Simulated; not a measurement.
The gradient vanishes at this geometry of AlH3, reached from a start meant as AlH3; on the way two hydrogens paired up, leaving an AlH unit with H2 bound side-on.

```xyz
4

Al    -0.5033    -0.3537     0.6386
H      0.9387    -0.3222     1.3043
H     -0.2970     0.7264    -0.8186
H     -0.1384    -0.0505    -1.1243
```
Charge 0, spin multiplicity 3.

Q: Is this stationary point a minimum or a saddle point for r2SCAN/def2-TZVP, unrestricted as run? Give the evidence from the Hessian.

A: Minimum. Vibrational wavenumbers (cm⁻¹): 549, 802, 844, 1312, 1877, 2762. At this level the state lies 57.5 kcal/mol above the end found at multiplicity 1, planar (D3h) AlH3. At this point <S²> = 2.00.
